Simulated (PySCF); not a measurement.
**SiHCl (SMILES [SiH]Cl): levels of theory compared**

We compute a comparison of 6 runs (B3LYP/6-31G*, PBE/def2-SVP, PBE0/def2-SVP, CAM-B3LYP/cc-pVTZ, TPSSh/cc-pVTZ, CCSD(T)/6-31G) of SiHCl. Input form: a Python script.

The calculation is run with PySCF 2.14.0.

## 1. The molecule

SiHCl: 3 atoms, total charge 0, spin state singlet. SMILES: `[SiH]Cl`. Geometry: relaxed at PBE0-D4/def2-TZVP.

Bond lengths: Si1–Cl2 2.077 Å, Si1–H3 1.529 Å. Angles: Cl2–Si1–H3 94.7°.

## 2. Energy and forces at B3LYP/6-31G(d) (spherical functions) (run 1)

Input file input.py:

```python
import pyscf.grad
from pyscf import gto, dft

mol = gto.M(
    atom='''
Si    -1.036137     1.078977    -0.442026
Cl     2.410194     0.666733     1.391273
H     -1.374077    -1.745710    -0.949247
''',
    verbose=3,
    unit='bohr',
    basis='6-31g*',
    max_memory=1860,
    charge=0,
)

calc0 = dft.RKS(mol)
calc0.xc = 'b3lyp'
calc0.conv_tol = 1e-10
calc0.grids.level = 5
calc0.kernel()
if not calc0.converged:
    calc0 = calc0.newton().run(calc0.mo_coeff, calc0.mo_occ)

e_tot = calc0.e_tot
print(f'total energy: {e_tot:.8f} hartree')
grad = calc0.Gradients().kernel()
calc0.analyze()
```

On the command line:

```sh
$ OMP_NUM_THREADS=1 python input.py
```

What it wrote:

```text
converged SCF energy = -750.274169627299
total energy: -750.27416963 hartree
--------------- RKS gradients ---------------
         x                y                z
0 Si     0.0084339972    -0.0015151481     0.0044284393
1 Cl    -0.0091259132     0.0006130511    -0.0049117846
2 H     0.0006931919     0.0009027460     0.0004814462
----------------------------------------------
**** MO energy ****
MO #1   energy= -101.526743545922  occ= 2
MO #2   energy= -66.172328963245   occ= 2
MO #3   energy= -9.46141312494649  occ= 2
MO #4   energy= -7.22084368220186  occ= 2
MO #5   energy= -7.2177835293471   occ= 2
MO #6   energy= -7.21470617682396  occ= 2
MO #7   energy= -5.32853419190283  occ= 2
MO #8   energy= -3.69012224294724  occ= 2
MO #9   energy= -3.68598841551787  occ= 2
MO #10  energy= -3.68060755823478  occ= 2
MO #11  energy= -0.834502136191865 occ= 2
MO #12  energy= -0.514067489850241 occ= 2
MO #13  energy= -0.385119128433181 occ= 2
MO #14  energy= -0.351107346218473 occ= 2
MO #15  energy= -0.340875543548853 occ= 2
MO #16  energy= -0.249905613191992 occ= 2
MO #17  energy= -0.116582514701419 occ= 0
MO #18  energy= -0.00827966895999044 occ= 0
MO #19  energy= 0.0749885988121783 occ= 0
MO #20  energy= 0.151627992777488  occ= 0
MO #21  energy= 0.219866410569451  occ= 0
MO #22  energy= 0.234083995096365  occ= 0
MO #23  energy= 0.23496619219634   occ= 0
MO #24  energy= 0.389187738621105  occ= 0
MO #25  energy= 0.443788913170457  occ= 0
MO #26  energy= 0.448460791858103  occ= 0
MO #27  energy= 0.548452254345514  occ= 0
MO #28  energy= 0.550935175637272  occ= 0
MO #29  energy= 0.559005514672799  occ= 0
MO #30  energy= 0.568507317427691  occ= 0
MO #31  energy= 0.660490394845102  occ= 0
MO #32  energy= 0.678472135384561  occ= 0
MO #33  energy= 0.855411120420333  occ= 0
MO #34  energy= 0.861526206865644  occ= 0
MO #35  energy= 0.93350117706109   occ= 0
MO #36  energy= 0.934942661832549  occ= 0
MO #37  energy= 1.02933912570979   occ= 0
MO #38  energy= 1.2430158903083    occ= 0
 ** Mulliken atomic charges  **
charge of    0Si =      0.34124
charge of    1Cl =     -0.23652
charge of    2H =     -0.10472
Dipole moment(X, Y, Z, Debye): -1.07101, -0.25206, -0.61318
```

Wall time 11 s (1 thread of Intel Xeon at 2.50GHz (Skylake/Cascade Lake), shared host); peak memory 0.42 GiB.

## 3. Energy and forces at PBE/def2-SVP (run 2)

Input file calc.py:

```python
from pyscf import gto, dft

system = gto.Mole()
system.atom = [
    ('Si', (-0.548300, 0.570970, -0.233910)),
    ('Cl', (1.275420, 0.352820, 0.736230)),
    ('H', (-0.727130, -0.923790, -0.502320)),
]
system.charge = 0
system.basis = 'def2-svp'
system.max_memory = 1860
system.verbose = 4
system.build()

ks = dft.RKS(system)
ks.xc = 'pbe'
ks.conv_tol = 1e-10
ks.grids.level = 5
ks.kernel()
if not ks.converged:
    ks = ks.newton().run(ks.mo_coeff, ks.mo_occ)

etot = ks.e_tot
print('Final energy', etot)
grad = ks.nuc_grad_method().kernel()
dip = ks.dip_moment()
pop, q = ks.mulliken_pop()
```

On the command line:

```sh
$ OMP_NUM_THREADS=1 python calc.py
```

What it wrote:

```text
PySCF version 2.14.0

[INPUT] num. atoms = 3
[INPUT] num. electrons = 32
[INPUT] charge = 0
[INPUT] spin (= nelec alpha-beta = 2S) = 0
[INPUT] symmetry False subgroup None
[INPUT] Mole.unit = angstrom
[INPUT] Symbol           X                Y                Z      unit          X                Y                Z       unit  Magmom
[INPUT]  1 Si    -0.548300000000   0.570970000000  -0.233910000000 AA   -1.036136834099   1.078976925343  -0.442025837797 Bohr   0.0
[INPUT]  2 Cl     1.275420000000   0.352820000000   0.736230000000 AA    2.410194493793   0.666733171269   1.391273064689 Bohr   0.0
[INPUT]  3 H     -0.727130000000  -0.923790000000  -0.502320000000 AA   -1.374076556955  -1.745710096612  -0.949247226892 Bohr   0.0

[... 63 lines left out ...]
converged SCF energy = -749.700283031833
Final energy -749.7002830318328
[... 10 lines left out ...]
Dipole moment(X, Y, Z, Debye): -0.58331, -0.22628, -0.34413
[... 45 lines left out ...]
charge of    2H =     -0.08543
```

It took 9.9 s on 1 thread of Intel Xeon at 2.50GHz (Skylake/Cascade Lake), shared host; peak memory 0.44 GiB.

Runs 3 to 4 aren't shown in full; the table further down has their settings and results.

## 4. Energy and forces at TPSSh/cc-pVTZ (run 5)

Input file calc.py:

```python
import pyscf.grad
from pyscf import gto, dft

system = gto.M(
    atom='''
Si  -0.548300   0.570970  -0.233910
Cl   1.275420   0.352820   0.736230
H   -0.727130  -0.923790  -0.502320
''',
    spin=0,
    max_memory=1860,
    basis='cc-pvtz',
    verbose=3,
)

ks = dft.RKS(system, xc='tpssh')
ks.conv_tol = 1e-10
ks.grids.level = 5
ks.kernel()
if not ks.converged:
    ks = ks.newton().run(ks.mo_coeff, ks.mo_occ)

energy = ks.e_tot
print('Final energy', energy)
grad = ks.Gradients().kernel()
dip = ks.dip_moment()
pop, q = ks.mulliken_pop()
```

On the command line:

```sh
$ OMP_NUM_THREADS=1 python calc.py
```

What it wrote:

```text
converged SCF energy = -750.343741072899
Final energy -750.343741072899
[... 6 lines left out ...]
Dipole moment(X, Y, Z, Debye): -0.78228, -0.17953, -0.44734
[... 86 lines left out ...]
charge of    2H =     -0.07469
```

Run time: 36 s. Hardware: 1 thread of Intel Xeon at 2.50GHz (Skylake/Cascade Lake), shared host; peak memory 0.82 GiB.

## 5. A single-point energy at CCSD(T)/6-31G (run 6)

Input file input.py:

```python
from pyscf import gto, scf, cc

mol = gto.Mole()
mol.atom = [
    ('Si', (-0.548300, 0.570970, -0.233910)),
    ('Cl', (1.275420, 0.352820, 0.736230)),
    ('H', (-0.727130, -0.923790, -0.502320)),
]
mol.basis = '6-31g'
mol.max_memory = 1860
mol.charge = 0
mol.verbose = 4
mol.build()

mf = scf.RHF(mol)
mf.conv_tol = 1e-10
mf.kernel()
if not mf.converged:
    mf = mf.newton().run(mf.mo_coeff, mf.mo_occ)

mycc = cc.CCSD(mf, frozen=10)
mycc.kernel()
e_t = mycc.ccsd_t()
energy = mycc.e_tot + e_t
print(f'total energy: {energy:.8f} hartree')
mf.analyze()
```

On the command line:

```sh
$ OMP_NUM_THREADS=1 python input.py
```

What it wrote:

```text
PySCF version 2.14.0

[INPUT] num. atoms = 3
[INPUT] num. electrons = 32
[INPUT] charge = 0
[INPUT] spin (= nelec alpha-beta = 2S) = 0
[INPUT] symmetry False subgroup None
[INPUT] Mole.unit = angstrom
[INPUT] Symbol           X                Y                Z      unit          X                Y                Z       unit  Magmom
[INPUT]  1 Si    -0.548300000000   0.570970000000  -0.233910000000 AA   -1.036136834099   1.078976925343  -0.442025837797 Bohr   0.0
[INPUT]  2 Cl     1.275420000000   0.352820000000   0.736230000000 AA    2.410194493793   0.666733171269   1.391273064689 Bohr   0.0
[INPUT]  3 H     -0.727130000000  -0.923790000000  -0.502320000000 AA   -1.374076556955  -1.745710096612  -0.949247226892 Bohr   0.0

[... 69 lines left out ...]
CCSD converged
[... 7 lines left out ...]
Two-electron Energy =                  355.585347530976719
[... 6 lines left out ...]
MO #3   energy= -10.5557922174152  occ= 2
[... 4 lines left out ...]
MO #8   energy= -4.31607306548463  occ= 2
[... 4 lines left out ...]
MO #13  energy= -0.520409911947654 occ= 2
[... 4 lines left out ...]
MO #18  energy= 0.100903379932285  occ= 0
[... 4 lines left out ...]
MO #23  energy= 0.389058968036295  occ= 0
[... 4 lines left out ...]
MO #28  energy= 1.17259610653162   occ= 0
[... 34 lines left out ...]
Dipole moment(X, Y, Z, Debye): -2.09697, -0.33293, -1.18221
```

Run time: 2.5 s. Hardware: 1 thread of Intel Xeon at 2.50GHz (Skylake/Cascade Lake), shared host; peak memory 0.12 GiB.

## 6. All runs side by side

| run | level | task | integration grid | energy (Eh) | dipole moment (D) of the reference | HOMO energy (eV) | LUMO energy (eV) | wall time |
| --- | --- | --- | --- | --- | --- | --- | --- | --- |
| 1 | B3LYP/6-31G* (spherical functions) | gradient | 5 | -750.274170 | 1.26 | -6.80 | -3.17 | 11 s |
| 2 | PBE/def2-SVP | gradient | 5 | -749.700283 | 0.71 | -5.76 | -3.71 | 9.9 s |
| 3 | PBE0/def2-SVP | gradient | 5 | -749.764696 | 0.95 | -6.91 | -2.92 | 11 s |
| 4 | CAM-B3LYP/cc-pVTZ | gradient | 5 | -750.330766 | 1.11 | -8.29 | -1.86 | 45 s |
| 5 | TPSSh/cc-pVTZ | gradient | 5 | -750.343741 | 0.92 | -6.48 | -3.41 | 36 s |
| 6 | CCSD(T)/6-31G | energy | – | -749.017306 | 2.43 | -9.71 | -0.23 | 2.5 s |

## 7. Summary of results

```
                                           quantity          value
                                run 6: total energy  -749.01731 Eh
        run 6: dipole moment (Hartree–Fock density)         2.43 D
         run 6: HOMO energy (Hartree–Fock orbitals)       -9.71 eV
         run 6: LUMO energy (Hartree–Fock orbitals)       -0.23 eV
       run 6: HOMO–LUMO gap (Hartree–Fock orbitals)        9.48 eV
run 6: correlation energy (10 core orbitals frozen)     -104.3 mEh
                              run 6: (T) correction      -2.21 mEh
                               run 6: T1 diagnostic          0.016
```

Over runs 1, 2, 3, 4, 5 the dipole moment (its size) runs from 0.71 D (PBE/def2-SVP) to 1.26 D (B3LYP/6-31G*). The two ends differ in method and basis. Over runs 1, 2, 3, 4, 5 the HOMO–LUMO gap runs from 2.05 eV (PBE/def2-SVP) to 6.43 eV (CAM-B3LYP/cc-pVTZ). Totals of different functionals can't be ranked against each other. All runs together took 1.9 min, the longest 45 s.
